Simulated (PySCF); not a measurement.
Species: nitrosyl chloride, ClNO.
SMILES: `O=NCl`

Computed with PBE0/def2-SVPD in PySCF (dipole) on a GFN2-xTB geometry, gas phase.

Masses are those of the commonest isotopes; rigid-rotor values at the optimised geometry. 

Question: What are A, B and C (GHz)?

Answer: Ia = 5.44, Ib = 78.28, Ic = 83.72 u·Å²; 505379 MHz·u·Å²/I gives 92863, 6456 and 6036 MHz, that is A = 92.863, B = 6.4560, C = 6.0363 GHz.

Question: Classify the top.

Answer: A near-prolate asymmetric top; Ray's κ = -0.990.

Question: List the rotational levels J(Ka,Kc) to J = 5 (K).

Answer: Above 0(0,0), as E/k:
J = 1: 1(0,1) 0.600, 1(1,1) 4.746, 1(1,0) 4.767
J = 2: 2(0,2) 1.799, 2(1,2) 5.925, 2(1,1) 5.986, 2(2,1) 18.426, 2(2,0) 18.426
J = 3: 3(0,3) 3.597, 3(1,3) 7.694, 3(1,2) 7.815, 3(2,2) 20.225, 3(2,1) 20.225, 3(3,1) 41.010, 3(3,0) 41.010
J = 4: 4(0,4) 5.994, 4(1,4) 10.051, 4(1,3) 10.253, 4(2,3) 22.623, 4(2,2) 22.624, 4(3,2) 43.408, 4(3,1) 43.408, 4(4,1) 72.506, 4(4,0) 72.506
J = 5: 5(0,5) 8.990, 5(1,5) 12.998, 5(1,4) 13.301, 5(2,4) 25.621, 5(2,3) 25.623, 5(3,3) 46.406, 5(3,2) 46.406, 5(4,2) 75.504, 5(4,1) 75.504, 5(5,1) 112.916, 5(5,0) 112.916
The levels of one J sum to (2J + 1)J(J + 1)(A + B + C)/3.

Question: Predict some low-J microwave lines.

Answer: The dipole components are |μa| = 0.45 D, |μb| = 0.06 D, |μc| = 0.00 D; the mirror of this Cs structure is the ab plane, so μc vanishes by symmetry and there are no c-type lines. Intensities carry the squares of the components, which stand as 1.00 : 0.02 (a : b). Some of the stronger lines:

| type | branch | J(Ka,Kc) | MHz | lower level (cm⁻¹) |
| --- | --- | --- | --- | --- |
| a | Q | 1(1,0) ← 1(1,1) | 420 | 3.299 |
| a | Q | 2(1,1) ← 2(1,2) | 1259 | 4.118 |
| a | R | 1(0,1) ← 0(0,0) | 12492 | 0.000 |
| a | R | 2(1,2) ← 1(1,1) | 24565 | 3.299 |
| a | R | 2(0,2) ← 1(0,1) | 24983 | 0.417 |
| a | R | 2(1,1) ← 1(1,0) | 25404 | 3.313 |

Question: Estimate the classical rotational partition function at 100 K and 500 K.

Answer: Point group Cs, symmetry number σ = 1; q = (√π/σ)·√((kT/h)³/(ABC)), k/h = 20836.6 MHz/K: 2800 at 100 K, 31300 at 500 K.

No GFN2-xTB frequencies stand behind this structure, so it isn't proved a minimum. No vibrational averaging or centrifugal distortion is included, and the geometry carries the error of its method. Quadrupole hyperfine structure (14N, 35Cl) is left out.

The TDDFT PBE0/def2-SVPD run behind this (3 atoms in its input) needed 1.3 s of wall time on one thread of Arm Neoverse V2, with a peak memory of 0.3 GiB. The host was shared with other jobs, which can slow a run.
